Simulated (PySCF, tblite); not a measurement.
**A complex of bromotrifluoromethane and fluoride**

A gas-phase complex of bromotrifluoromethane and fluoride; charge -1, singlet. The structure comes from a short search (6 tight-binding starts) and was relaxed by PBE0-D3(BJ)/def2-SVPD; another way of binding may lie lower. Frequencies by PBE0-D3(BJ)/def2-SVPD show no clear imaginary mode.

```csv
part,name,SMILES,atoms,charge,multiplicity
1,bromotrifluoromethane,FC(F)(F)Br,1–5,0,1
2,fluoride,[F-],6,-1,1
```

| atom | part | x (Å) | y (Å) | z (Å) |
| --- | --- | --- | --- | --- |
| F1 | 1 | -0.100 | -1.085 | -1.336 |
| C2 | 1 | 0.046 | -0.367 | -0.201 |
| F3 | 1 | -0.052 | -1.257 | 0.811 |
| F4 | 1 | -1.057 | 0.410 | -0.115 |
| Br5 | 1 | 1.715 | 0.667 | -0.158 |
| F6 | 2 | 3.575 | 1.820 | -0.114 |

| contact | kind (by geometry) | distance (Å) | angle (°) |
| --- | --- | --- | --- |
| Br5···F6 | short halogen bond | 2.189 | 180 |

Interaction energies are complex less parts, with the parts frozen as they stand in it; counterpoise-corrected, in kcal/mol (PySCF).

(1) Give the interaction energy at each level run.

(2) What holds them together? Decompose the wB97M-D3(BJ)/def2-SVPD energy: frozen parts, their antisymmetrised product, then relaxation.

The parts were also relaxed and run alone, at the levels used for the complex: shieldings by PBE0/aug-pcSseg-2; core levels by delta-SCF with SCAN, aug-pcX-2 on the ionised atom and aug-pcseg-1 elsewhere, spin-free X2C.

(3) What does binding change?

## Answers

(1) 
```json
{"level": "wB97M-D3(BJ)/def2-SVPD", "interaction": "-29.92", "superposition error removed": "-0.63"}
{"level": "PBE0-D3(BJ)/def2-SVPD", "interaction": "-33.75", "superposition error removed": "-0.67"}
```

(2) electrostatic -61.6, Pauli repulsion +75.0, orbital relaxation -43.6, dispersion correction -0.4 kcal/mol, which sum to the value before the counterpoise correction; the Pauli term holds the exchange-correlation of the frozen density too. Of the attraction, 58 % is electrostatic, 41 % is orbital relaxation, 0 % is dispersion correction.

(3) 
| property | alone | in the complex | change |
| --- | --- | --- | --- |
| C2–Br5 bond (Å) | 1.929 | 1.963 | +0.035 |
| shielding of Br5 (ppm) | 1725.5 | 1746.6 | +21.1 |
| shielding of F6 (ppm) | 479.9 | 251.7 | -228.2 |
| shielding of C2 (ppm) | 36.8 | 31.8 | -4.9 |
| F1 1s core level (eV) | 694.80 | 689.55 | -5.25 |
| C2 1s core level (eV) | 299.75 | 293.21 | -6.54 |
| F6 1s core level (eV) | 680.05 | 682.27 | +2.22 |

Shieldings and excitations lack spin-orbit coupling, which matters at and next to atoms heavier than Zn.

Time and hardware: 6 timed runs behind this (inputs of 6 atoms) needed 13 s to 6.7 min of wall time each (median 24 s), on one thread of AMD EPYC 7R43. Among them: PBE0/aug-pcSseg-2 NMR shielding in PySCF, 64 s. The hosts were shared, so the times are rough.
